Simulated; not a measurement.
in.yaml

```yaml
crystal:
  periodic: [false, false, false]
  atoms:
    - {symbol: Al, position_ang: [0.000000, 0.000000, 0.000000]}
    - {symbol: Li, position_ang: [0.000000, 0.000000, 3.239000]}
basis:
  gaussian: {orbitals: def2-mTZVP, fitting: {mean_field: def2-universal-jkfit}}
magnetization: {spin_polarized: false, initial_magnetization: 2}
correlation: {active_space: {window: {electrons: 2, orbitals: 4}, fixed_orbitals: true, states: [{multiplicity: 3, weights: [1, 0.5, 1]}], root: 0}}
scf: {lower_state_search: light}
```

```sh
$ dft run in.yaml --threads 1 --pin off --events-out ev --progress --plain --max-ram 2393MiB
```

The program prints:

```
179 factors; integrals over basis functions are off by at most 1.2e0 eV
mean field evaluation 1: about -6783.8343 eV, gradient 2.4e0 eV
mean field evaluation 2: about -6783.9973 eV, gradient 1.0e0 eV
mean field evaluation 4: about -6784.0164 eV, gradient 9.3e-2 eV
mean field evaluation 8: about -6784.0163 eV, gradient 1.6e-1 eV
mean field evaluation 16: about -6783.7190 eV, gradient 2.7e-1 eV
mean field evaluation 32: about -6783.8714 eV, gradient 1.7e0 eV
mean field -6784.01661337 eV, -249.3080121697 hartree, gradient 1.9e-6 eV, S^2 2.000000; 11 other end points of the search recorded, 0 dependent functions left out
reference -6784.01661337 eV, -249.3080121697 hartree; 9, 7 occupied and 21, 23 virtual orbitals, 179 factors
state -6784.01661337 eV, -249.3080121697 hartree
state -6783.79926447 eV, -249.3000247451 hartree
state -6783.02862336 eV, -249.2717042064 hartree
Total energy: -6784.01661337 eV, -249.3080121697 hartree
```

Ran on 1 thread of Arm Neoverse V2, shared host: 0.21 s wall, 0.06 GiB peak host memory.
